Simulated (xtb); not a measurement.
# C3H5NO (3-hydroxypropionitrile) at GFN-FF

What is the energy change on altering one bond length of C3H5NO (3-hydroxypropionitrile) at GFN-FF? 

The results are computed with xtb 6.7.1.

9 further runs of the same task are left out: 9 set aside as unsound or not needed.

## 1. The structure to begin with

The species is C3H5NO (10 atoms), meant as a singlet with charge 0. SMILES: `N#CCCO`. The coordinates come from a PBE0-D4/def2-TZVP relaxation. This is one conformer, not always the lowest.

Bond lengths: N1–C2 1.149 Å, C2–C3 1.452 Å, C3–C4 1.532 Å, C4–O5 1.403 Å, C3–H6 1.095 Å, C3–H7 1.093 Å, C4–H8 1.096 Å, C4–H9 1.091 Å, O5–H10 0.960 Å. Some angles: N1–C2–C3 178.2°, C2–C3–C4 111.8°, C3–C4–O5 111.4°, C2–C3–H6 108.5°, C2–C3–H7 109.3°, C4–C3–H6 110.3°, C4–C3–H7 109.4°, C3–C4–H8 109.7°, C3–C4–H9 109.3°, O5–C4–H8 112.1°.

## 2. Energy and gradient at GFN-FF

Input file detailed.inp:

```
$chrg 0
$spin 0
$end
```

Input file struc.xyz:

```xyz
10
C3H5NO
N     -0.65100000    -2.74250000     0.55460000
C     -0.11360000    -1.73560000     0.41790000
C      0.52470000    -0.44470000     0.23260000
C     -0.49030000     0.64570000    -0.12400000
O      0.12770000     1.89970000    -0.24380000
H      1.27550000    -0.53790000    -0.55850000
H      1.04980000    -0.16630000     1.14990000
H     -1.03160000     0.36350000    -1.03460000
H     -1.22340000     0.73390000     0.67940000
H      0.61540000     1.93330000    -1.07050000
```

Launch:

```bash
$ xtb struc.xyz --input detailed.inp --gfnff --grad > struc.out 2> xtb.err
```

Standard output:

```text
* xtb version 6.7.1
[...]
         ::                     SUMMARY                     ::
         :::::::::::::::::::::::::::::::::::::::::::::::::::::
         :: total energy              -1.730702253558 Eh    ::
         :: gradient norm              0.060270748417 Eh/a0 ::
         ::.................................................::
         :: bond energy               -1.749541399546 Eh    ::
         :: angle energy               0.001190049541 Eh    ::
         :: torsion energy             0.000255572803 Eh    ::
         :: repulsion energy           0.107929309076 Eh    ::
         :: electrostat energy        -0.087637327072 Eh    ::
         :: dispersion energy         -0.003746049659 Eh    ::
         :: HB energy                 -0.000015440234 Eh    ::
         :: XB energy                  0.000000000000 Eh    ::
         :: bonded atm energy          0.000863031532 Eh    ::
         :: external energy            0.000000000000 Eh    ::
         :: add. restraining           0.000000000000 Eh    ::
         :: total charge              -0.000000000000 e     ::
[...]
molecular dipole:
                 x           y           z       tot (Debye)
 q only:        0.524       0.850      -0.550       2.896
           -------------------------------------------------
          | TOTAL ENERGY               -1.730702253558 Eh   |
          | GRADIENT NORM               0.060270748417 Eh/α |
           -------------------------------------------------
########################################################################
[WARNING] Runtime exception occurred
-1- gfnff_setup: Could not read topology file.
########################################################################
[...]
```

Standard error:

```text
normal termination of xtb
```

Run time: 0.031 s. Hardware: 1 thread of Intel Xeon Platinum 8259CL at 2.50GHz (Skylake/Cascade Lake), shared host.

## 3. The distorted shape at the same level

Input file .CHRG:

```
0
```

Input file .UHF:

```
0
```

Input file input.xyz:

```xyz
10

N     -0.74369700    -2.93059400     0.57256900
C     -0.20629700    -1.92369400     0.43586900
C      0.43200300    -0.63279400     0.25056900
C     -0.58299700     0.45760600    -0.10603100
O      0.12770000     1.89970000    -0.24380000
H      1.18280300    -0.72599400    -0.54053100
H      0.95710300    -0.35439400     1.16786900
H     -1.12429700     0.17540600    -1.01663100
H     -1.31609700     0.54580600     0.69736900
H      0.61540000     1.93330000    -1.07050000
```

Launch:

```bash
$ xtb input.xyz --grad --gfnff > run.log 2> xtb.err
```

Standard output:

```text
* xtb version 6.7.1
[...]
         ::                     SUMMARY                     ::
         :::::::::::::::::::::::::::::::::::::::::::::::::::::
         :: total energy              -1.715527596749 Eh    ::
         :: gradient norm              0.117119784254 Eh/a0 ::
         ::.................................................::
         :: bond energy               -1.724360891791 Eh    ::
         :: angle energy               0.000917954405 Eh    ::
         :: torsion energy             0.000101433858 Eh    ::
         :: repulsion energy           0.099081288541 Eh    ::
         :: electrostat energy        -0.088206726149 Eh    ::
         :: dispersion energy         -0.003719664056 Eh    ::
         :: HB energy                 -0.000016393852 Eh    ::
         :: XB energy                  0.000000000000 Eh    ::
         :: bonded atm energy          0.000675402293 Eh    ::
         :: external energy            0.000000000000 Eh    ::
         :: add. restraining           0.000000000000 Eh    ::
         :: total charge               0.000000000000 e     ::
[...]
molecular dipole:
                 x           y           z       tot (Debye)
 q only:        0.521       0.801      -0.564       2.820
           -------------------------------------------------
          | TOTAL ENERGY               -1.715527596749 Eh   |
          | GRADIENT NORM               0.117119784254 Eh/α |
           -------------------------------------------------
########################################################################
[WARNING] Runtime exception occurred
-1- gfnff_setup: Could not read topology file.
########################################################################
[...]
```

Standard error:

```text
normal termination of xtb
```

It took 0.031 s on 1 thread of Intel Xeon Platinum 8259CL at 2.50GHz (Skylake/Cascade Lake), shared host.

## 4. Summary of results

Level: GFN-FF.

```
                                                         quantity         value
                      first shape: steric energy (arbitrary zero)   -1.73070 Eh
                 first shape: dipole moment (from atomic charges)        2.90 D
                                   first shape: dispersion energy  -9.84 kJ/mol
                            first shape: largest force on an atom    2.038 eV/Å
                  distorted shape: steric energy (arbitrary zero)   -1.71553 Eh
             distorted shape: dipole moment (from atomic charges)        2.82 D
                               distorted shape: dispersion energy  -9.77 kJ/mol
                        distorted shape: largest force on an atom    4.118 eV/Å
energy change with the C4–O5 bond stretched from 1.403 to 1.614 Å      0.413 eV
```

**Reading.** With the C4–O5 bond stretched from 1.403 to 1.614 Å the energy rises by 0.41 eV (9.5 kcal/mol). The first shape isn't relaxed at this level, so the change isn't measured from a minimum. The largest force (first shape) is 2.04 eV/Å: the shape isn't a stationary point for this species at this level.
